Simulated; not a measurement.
Input file for the program: U-PBE/def2-TZVPP on NH2 (SMILES [NH2]), 2S+1 = 2.

Input:
```yaml
crystal:
  periodic: [false, false, false]
  atoms:
    - {symbol: N, position_ang: [-0.00066266, 0.15125923, -0.00000000]}
    - {symbol: H, position_ang: [-0.80415899, -0.50477103, 0.00000000]}
    - {symbol: H, position_ang: [0.80855076, -0.49770589, 0.00000000]}
basis:
  gaussian:
    orbitals: def2-TZVPP
hamiltonian:
  xc: {name: PBE}
magnetization: {spin_polarized: true, initial_magnetization: 1}
accuracy: high
phonons: {}
```

It printed:

```
WARN dft: RAYON_NUM_THREADS=1 ignored (pool sized by the plan → 1); use --threads N
Functional definition: PBE
integrals: 0.03 GiB planned
1002 factors; integrals over basis functions are off by at most 1.8e-9 eV
mean field: 0.15 GiB planned
mean field evaluation 1: about -1515.6066 eV, gradient 3.0e1 eV
mean field evaluation 2: about -1509.1779 eV, gradient 4.6e1 eV
mean field evaluation 4: about -1519.2341 eV, gradient 4.4e-1 eV
mean field evaluation 8: about -1519.2353 eV, gradient 1.7e-3 eV
mean field evaluation 16: about -1519.2353 eV, gradient 3.0e-8 eV
mean field -1519.23529775 eV, -55.8308674176 hartree, gradient 2.4e-8 eV, S^2 0.752850; 0 other end points of the search recorded, 0 dependent functions left out
the calculation of the forces begins
reference -1519.23530001 eV, -55.8308675008 hartree; 5, 4 occupied and 54, 55 virtual orbitals, 1002 factors
these checks for a lower state are left out or cut short: stability, starts, cluster_reference, orbital_swaps, neighbouring_geometries, increment
integrals: 0.03 GiB planned
1002 factors; integrals over basis functions are off by at most 1.8e-9 eV
mean field: 0.15 GiB planned
mean field -1519.23521462 eV, -55.8308643627 hartree, gradient 1.5e-9 eV, S^2 0.752847; 0 other end points of the search recorded, 0 dependent functions left out
the calculation of the forces begins
reference -1519.23521689 eV, -55.8308644460 hartree; 5, 4 occupied and 54, 55 virtual orbitals, 1002 factors
these checks for a lower state are left out or cut short: stability, starts, cluster_reference, orbital_swaps, neighbouring_geometries, increment
integrals: 0.03 GiB planned
1002 factors; integrals over basis functions are off by at most 1.8e-9 eV
mean field: 0.15 GiB planned
mean field evaluation 32: about -1519.2352 eV, gradient 1.5e-7 eV
mean field -1519.23521495 eV, -55.8308643750 hartree, gradient 1.5e-9 eV, S^2 0.752854; 0 other end points of the search recorded, 0 dependent functions left out
the calculation of the forces begins
reference -1519.23521722 eV, -55.8308644581 hartree; 5, 4 occupied and 54, 55 virtual orbitals, 1002 factors
these checks for a lower state are left out or cut short: stability, starts, cluster_reference, orbital_swaps, neighbouring_geometries, increment
integrals: 0.03 GiB planned
1002 factors; integrals over basis functions are off by at most 1.8e-9 eV
mean field: 0.15 GiB planned
mean field -1519.23521685 eV, -55.8308644448 hartree, gradient 2.9e-8 eV, S^2 0.752846; 0 other end points of the search recorded, 0 dependent functions left out
the calculation of the forces begins
reference -1519.23521912 eV, -55.8308645280 hartree; 5, 4 occupied and 54, 55 virtual orbitals, 1002 factors
these checks for a lower state are left out or cut short: stability, starts, cluster_reference, orbital_swaps, neighbouring_geometries, increment
integrals: 0.03 GiB planned
1002 factors; integrals over basis functions are off by at most 1.8e-9 eV
mean field: 0.15 GiB planned
mean field -1519.23521747 eV, -55.8308644674 hartree, gradient 2.7e-8 eV, S^2 0.752855; 0 other end points of the search recorded, 0 dependent functions left out
the calculation of the forces begins
reference -1519.23521974 eV, -55.8308645507 hartree; 5, 4 occupied and 54, 55 virtual orbitals, 1002 factors
these checks for a lower state are left out or cut short: stability, starts, cluster_reference, orbital_swaps, neighbouring_geometries, increment
integrals: 0.03 GiB planned
1002 factors; integrals over basis functions are off by at most 1.8e-9 eV
mean field: 0.15 GiB planned
mean field -1519.23527277 eV, -55.8308664998 hartree, gradient 5.5e-8 eV, S^2 0.752848; 0 other end points of the search recorded, 0 dependent functions left out
the calculation of the forces begins
reference -1519.23527504 eV, -55.8308665831 hartree; 5, 4 occupied and 54, 55 virtual orbitals, 1002 factors
these checks for a lower state are left out or cut short: stability, starts, cluster_reference, orbital_swaps, neighbouring_geometries, increment
integrals: 0.03 GiB planned
1002 factors; integrals over basis functions are off by at most 1.8e-9 eV
mean field: 0.15 GiB planned
mean field -1519.23527256 eV, -55.8308664919 hartree, gradient 4.4e-8 eV, S^2 0.752853; 0 other end points of the search recorded, 0 dependent functions left out
the calculation of the forces begins
reference -1519.23527482 eV, -55.8308665751 hartree; 5, 4 occupied and 54, 55 virtual orbitals, 1002 factors
Total energy: -1519.23530001 eV, -55.8308675008 hartree
Atom 0 at    -0.000663     0.151259     0.000000 Å, force     0.000000    -0.000079    -0.000000 eV/Å
Atom 1 at    -0.804159    -0.504771     0.000000 Å, force    -0.000028     0.000040    -0.000000 eV/Å
Atom 2 at     0.808551    -0.497706     0.000000 Å, force     0.000028     0.000040     0.000000 eV/Å
Dipole moment:     0.001655    -0.377818     0.000000 e Å
Vibrations: 1497.57 3260.04 3354.06 cm⁻¹, zero-point energy 0.502860 eV
```

The calculation finished and met its thresholds.

Cost: very roughly 6 core-seconds.
